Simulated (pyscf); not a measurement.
# Routes from H₂N–Si:–Cl [singlet] + hydrogen (H₂)

Candidate steps break at most two bonds and form at most two. Each was searched with GFN2-xTB (tblite) first. PySCF, gas phase, ωB97X-D3(BJ)/def2-SVP geometries. Energies: ωB97M-D3(BJ)/def2-TZVP, eV, from the separated reactants, singlet surface; ΔG‡ with ideal gas, 1 atm, RRHO with modes under 100 cm⁻¹ raised to 100, one conformer, R ln 2 for chiral ones without a mode under 150 cm⁻¹.

```tsv
products	type	ΔE‡	ΔE	ΔG‡ 298 K	ΔG‡ 900 K	ν‡ (cm⁻¹)
:HSi–Cl [singlet] + NH₃	four-centre exchange	1.52	+1.20	1.92	2.69	1481i
H₂N–SiH: [singlet] + HCl	four-centre exchange	1.60	+1.29	1.96	2.70	912i
H₂N–SiH₂–Cl	insertion	1.84	-1.41	2.21	2.97	1383i
```

Row 1: On the product side the descent ends in an adduct with a N–Si contact (not fully relaxed), 1.27 eV under the separated species and 1.53 eV under the saddle at ωB97X-D3(BJ)/def2-TZVP. 

Plain bond fissions and candidates not yet searched are not listed, and one of them may be faster. Each barrier is that of the saddle found; lower ones may exist.
